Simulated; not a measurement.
Reaction (formal exchange of groups at a C–N bond): `CC(N)=O` + difluoromethane → `CC(=O)C(F)F` + NH₃

Computed with an electronic-structure code on PBE0-D4/def2-TZVP structures; ΔE is electronic, products minus reactants. CCSD(T)/CBS is the MP2 limit (def2-TZVPP, def2-QZVPP) plus CCSD(T) − MP2 in def2-TZVPP, frozen cores. This one scheme is used for every species. Functionals use def2-TZVPP. Each species was taken in one conformer, which may not be the lowest.

| level | ΔE (kcal/mol) |
| --- | --- |
| CAM-B3LYP-D4 | 13.2 |
| revPBE | 13.8 |
| CCSD(T)/def2-TZVPP | 10.6 |
| HF/def2-QZVPP | 14.2 |

Problem. What does CCSD(T)/CBS give? (Best estimate.)

Solution. The program gave: +10.5 kcal/mol. The listed levels differ from it by 2.7, 3.3, 0.1, 3.7 kcal/mol.

Problem. What do rigid-rotor, harmonic-oscillator terms from PBE0-D4/def2-TZVP frequencies (298.15 K, 1 bar) make of the CCSD(T)/CBS value? (Estimate.)

Solution. The program gave: ΔZPE = -1.5 kcal/mol, ΔH = +9.6 kcal/mol, ΔS = -18 J/(mol·K), ΔG = +10.9 kcal/mol. Modes under 50 cm⁻¹ make the entropy rough.

Largest T1 diagnostic among the species: 0.014.

In def2-TZVPP, CCSD(T) changes the Hartree–Fock value by −3.6 kcal/mol (the triples alone add −0.3 kcal/mol) and MP2 changes it by −2.4 kcal/mol. At CCSD(T), def2-SVP lies +1.0 kcal/mol from the extrapolated value and def2-TZVPP +0.1 kcal/mol.

CCSD(T)/CBS has its own doubt, a few kJ/mol and more with outer-core shells, so smaller differences from it don't rank the levels.

Wall-clock times of runs on species here (4 to 10 atoms): PBE0-D4/def2-TZVPP single point (4 runs), 0.45 to 2.2 s each; PBE0-D4/def2-TZVP vibrational analysis (4 runs), 7 s to 1.9 min each. They ran on 2 to 4 threads of various AMD EPYC and Arm Neoverse processors (where recorded). Some hosts were shared, so the times are rough. The program was a development build.
